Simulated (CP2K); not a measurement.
# SOF2 (thionyl fluoride) at revPBE-D3(BJ)/TZV2P-MOLOPT-PBE-GTH (core potential)

What is the vertical singlet–triplet gap of SOF2 (thionyl fluoride) at revPBE-D3(BJ)/TZV2P-MOLOPT-PBE-GTH (core potential)? 

The results are computed with CP2K 2026.2.

1 further run of the same task is left out (set aside as unsound or not needed).

## Step 1: Starting point

SOF2 has 4 atoms, charge 0, and is taken as a singlet. As SMILES, `O=S(F)F`. The coordinates come from a PBE0-D4/def2-TZVP relaxation.

Bond lengths: O1–S2 1.419 Å, S2–F3 1.588 Å, S2–F4 1.588 Å. Angles: O1–S2–F3 106.5°, O1–S2–F4 106.4°, F3–S2–F4 93.0°.

## Step 2: A single-point energy at revPBE-D3(BJ)/TZV2P-MOLOPT-PBE-GTH (core potential)

File gas.inp:

```
&GLOBAL
  PROJECT gas
  RUN_TYPE ENERGY
  PRINT_LEVEL MEDIUM
&END GLOBAL

&FORCE_EVAL
  METHOD QS
  &DFT
    BASIS_SET_FILE_NAME BASIS_MOLOPT_UZH
    POTENTIAL_FILE_NAME POTENTIAL_UZH
    &QS
      METHOD GPW
      EPS_DEFAULT 1.0E-10
    &END QS
    &MGRID
      CUTOFF 400
      REL_CUTOFF 50
      NGRIDS 4
    &END MGRID
    &POISSON
      PERIODIC NONE
      POISSON_SOLVER MULTIPOLE
    &END POISSON
    # SCF settings
    &SCF
      SCF_GUESS ATOMIC
      EPS_SCF 1.0E-06
      MAX_SCF 30
      &OT
        MINIMIZER DIIS
        PRECONDITIONER FULL_ALL
      &END OT
      &OUTER_SCF
        EPS_SCF 1.0E-06
        MAX_SCF 8
      &END OUTER_SCF
    &END SCF
    # functional
    &XC
      &XC_FUNCTIONAL
        &PBE
          PARAMETRIZATION REVPBE
        &END PBE
      &END XC_FUNCTIONAL
      &VDW_POTENTIAL
        POTENTIAL_TYPE PAIR_POTENTIAL
        &PAIR_POTENTIAL
          TYPE DFTD3(BJ)
          PARAMETER_FILE_NAME dftd3.dat
          REFERENCE_FUNCTIONAL revPBE
          R_CUTOFF 15
        &END PAIR_POTENTIAL
      &END VDW_POTENTIAL
    &END XC
    # extra output
    &PRINT
      &MOMENTS
        PERIODIC F
        REFERENCE COM
        MAX_MOMENT 1
      &END MOMENTS
      &MO_CUBES
        NLUMO 3
        NHOMO -1
        WRITE_CUBE F
      &END MO_CUBES
      &HIRSHFELD OFF
      &END HIRSHFELD
    &END PRINT
  &END DFT
  # structure
  &SUBSYS
    # vacuum box
    &CELL
      ABC 9.1 8.2 9.3
      PERIODIC NONE
    &END CELL
    &COORD
      O      0.932400     0.066600    -1.017800
      S     -0.151300    -0.426200    -0.245700
      F     -1.124400     0.804200     0.000400
      F      0.343300    -0.444600     1.263100
    &END COORD
    &TOPOLOGY
      &CENTER_COORDINATES
      &END CENTER_COORDINATES
    &END TOPOLOGY
    &KIND O
      BASIS_SET TZV2P-MOLOPT-PBE-GTH-q6
      POTENTIAL GTH-PBE-q6
    &END KIND
    &KIND S
      BASIS_SET TZV2P-MOLOPT-PBE-GTH-q6
      POTENTIAL GTH-PBE-q6
    &END KIND
    &KIND F
      BASIS_SET TZV2P-MOLOPT-PBE-GTH-q7
      POTENTIAL GTH-PBE-q7
    &END KIND
  &END SUBSYS
&END FORCE_EVAL
```

On the command line:

```
$ OMP_NUM_THREADS=1 cp2k.psmp -i gas.inp -o gas.out
```

What it wrote, shortened:

```text
CP2K| version string:                                       CP2K version 2026.2
[...]
 GLOBAL| Method name                                                        CP2K
[...]
 GLOBAL| Run type                                                         ENERGY
[...]
 DFT| Spin restricted Kohn-Sham (RKS) calculation                            RKS
 DFT| Multiplicity                                                             1
[...]
 DFT| Charge                                                                   0
[...]
 FUNCTIONAL| PBE:
[...]
 QS| Method:                                                                 GPW
[...]
 QS| Density cutoff [a.u.]:                                                200.0
[...]
 QS| Relative density cutoff [a.u.]:                                        25.0
[...]
                             - Atoms:                                          4
[...]
                             - Spherical basis functions:                    116
[...]
 Number of electrons:                                                         26
[...]
     1 OT DIIS     0.15E+00    0.7     0.14361131       -72.4574244880 -7.25E+01
[...]
    29 OT DIIS     0.15E+00    0.7     0.00000075       -74.8002017051 -9.35E-11
  *** SCF run converged in    29 steps ***
[...]
  Overlap energy of the core charge distribution:               0.00000046975827
  Self energy of the core charge distribution:               -194.42116112846938
  Core Hamiltonian energy:                                     53.74778618574971
  Hartree energy:                                              81.09869050862021
  Exchange-correlation energy:                                -15.22030863938796
  Dispersion energy:                                           -0.00520910141105
  Total energy:                                               -74.80020170514021
[...]
                     Mulliken Population Analysis
 #  Atom  Element  Kind  Atomic population                           Net charge
       1     O        1          6.278352                             -0.278352
       2     S        2          5.326098                              0.673902
       3     F        3          7.197525                             -0.197525
       4     F        3          7.198024                             -0.198024
 # Total charge                             26.000000                 -0.000000
[...]
  Dipole moment [Debye]
    X= -0.1038888E+01 Y= -0.1086803E+01 Z=  0.1201731E+00  Total=      1.5082671
[...]
 WARNING : did not converge in ot_eigensolver
 number of iterations          299  exceeded maximum
 current gradient / target gradient   5.7607539864166688E-004  /    1.0000000000000001E-005
[...]
 HOMO - LUMO gap [eV] :    5.958420
 ENERGY| Total FORCE_EVAL ( QS ) energy [hartree]            -74.800201705140211
[...]
```

Run time: 22 s. Hardware: 1 thread of Arm Neoverse V2, shared host; peak memory 0.64 GiB.

## Step 3: The triplet at the same level

File job.inp:

```
&GLOBAL
 PROJECT job
 RUN_TYPE ENERGY
 PRINT_LEVEL MEDIUM
&END GLOBAL
&FORCE_EVAL
 METHOD Quickstep
 &DFT
  BASIS_SET_FILE_NAME BASIS_MOLOPT_UZH
  POTENTIAL_FILE_NAME POTENTIAL_UZH
  MULTIPLICITY 3
  UNRESTRICTED_KOHN_SHAM T
  &QS
   METHOD GPW
   EPS_DEFAULT 1.0E-10
  &END QS
  &MGRID
   CUTOFF 400
   REL_CUTOFF 50
   NGRIDS 4
  &END MGRID
  &POISSON
   PERIODIC NONE
   POISSON_SOLVER MULTIPOLE
  &END POISSON
  &SCF
   SCF_GUESS ATOMIC
   EPS_SCF 1.0E-06
   MAX_SCF 50
   &OT
    MINIMIZER DIIS
    PRECONDITIONER FULL_SINGLE_INVERSE
   &END OT
   &OUTER_SCF
    EPS_SCF 1.0E-06
    MAX_SCF 10
   &END OUTER_SCF
  &END SCF
  &XC
   &XC_FUNCTIONAL
    &PBE
     PARAMETRIZATION REVPBE
    &END PBE
   &END XC_FUNCTIONAL
   &VDW_POTENTIAL
    POTENTIAL_TYPE PAIR_POTENTIAL
    &PAIR_POTENTIAL
     TYPE DFTD3(BJ)
     PARAMETER_FILE_NAME dftd3.dat
     REFERENCE_FUNCTIONAL revPBE
     R_CUTOFF 15
    &END PAIR_POTENTIAL
   &END VDW_POTENTIAL
  &END XC
  &PRINT
   &MOMENTS
    PERIODIC F
    REFERENCE COM
    MAX_MOMENT 1
   &END MOMENTS
   &MO_CUBES
    NLUMO 5
    NHOMO -1
    WRITE_CUBE F
   &END MO_CUBES
   &HIRSHFELD OFF
   &END HIRSHFELD
  &END PRINT
 &END DFT
 &SUBSYS
  &CELL
   ABC 9.1 8.2 9.3
   PERIODIC NONE
  &END CELL
  &COORD
   O      0.932400     0.066600    -1.017800
   S     -0.151300    -0.426200    -0.245700
   F     -1.124400     0.804200     0.000400
   F      0.343300    -0.444600     1.263100
  &END COORD
  &TOPOLOGY
   &CENTER_COORDINATES
   &END CENTER_COORDINATES
  &END TOPOLOGY
  &KIND O
   BASIS_SET TZV2P-MOLOPT-PBE-GTH-q6
   POTENTIAL GTH-PBE-q6
  &END KIND
  &KIND S
   BASIS_SET TZV2P-MOLOPT-PBE-GTH-q6
   POTENTIAL GTH-PBE-q6
  &END KIND
  &KIND F
   BASIS_SET TZV2P-MOLOPT-PBE-GTH-q7
   POTENTIAL GTH-PBE-q7
  &END KIND
 &END SUBSYS
&END FORCE_EVAL
```

On the command line:

```
$ OMP_NUM_THREADS=1 cp2k.psmp job.inp > job.out
```

What it wrote, shortened:

```text
CP2K| version string:                                       CP2K version 2026.2
[...]
 GLOBAL| Method name                                                        CP2K
[...]
 GLOBAL| Run type                                                         ENERGY
[...]
 DFT| Spin unrestricted (spin-polarized) Kohn-Sham calculation               UKS
 DFT| Multiplicity                                                             3
[...]
 DFT| Charge                                                                   0
[...]
 FUNCTIONAL| PBE:
[...]
 QS| Method:                                                                 GPW
[...]
 QS| Density cutoff [a.u.]:                                                200.0
[...]
 QS| Relative density cutoff [a.u.]:                                        25.0
[...]
                             - Atoms:                                          4
[...]
                             - Spherical basis functions:                    116
[...]
 Number of electrons:                                                         14
[...]
     1 OT DIIS     0.80E-01    1.2     0.06862053       -72.5318516411 -7.25E+01
[...]
     6 OT DIIS     0.80E-01    1.2     0.00000064       -74.6043761265 -5.87E-10
  *** SCF run converged in     6 steps ***
[...]
  Overlap energy of the core charge distribution:               0.00000046975827
  Self energy of the core charge distribution:               -194.42116112846938
  Core Hamiltonian energy:                                     53.94468878485527
  Hartree energy:                                              81.10900097567554
  Exchange-correlation energy:                                -15.23169612687755
  Dispersion energy:                                           -0.00520910141105
  Total energy:                                               -74.60437612646888
[...]
  Dipole moment [Debye]
    X= -0.7788110E+00 Y= -0.5752767E+00 Z=  0.3227294E+00  Total=      1.0206097
[...]
 HOMO - LUMO gap [eV] :    1.641577
 ENERGY| Total FORCE_EVAL ( QS ) energy [hartree]            -74.604376126468878
[...]
```

Wall time 69 s (1 thread of Arm Neoverse V2, shared host); peak memory 0.8 GiB.

## Step 4: Results

At revPBE-D3(BJ)/TZV2P-MOLOPT-PBE-GTH (core potential):

| quantity | value |
| --- | --- |
| singlet: total energy | -74.80020 Eh |
| singlet: dipole moment | 1.51 D |
| singlet: HOMO energy | -8.10 eV |
| singlet: LUMO energy | -2.14 eV |
| singlet: HOMO–LUMO gap | 5.96 eV |
| singlet: dispersion energy | -13.68 kJ/mol |
| triplet: total energy | -74.60438 Eh |
| triplet: dipole moment | 1.02 D |
| triplet: HOMO energy (highest over α and β) | -2.82 eV |
| triplet: dispersion energy | -13.68 kJ/mol |
| triplet: ⟨S²⟩ | 2.005 |
| vertical energy of the triplet above the singlet | 5.329 eV |

In words: At this shape the triplet lies 5.33 eV (514 kJ/mol) above the singlet.
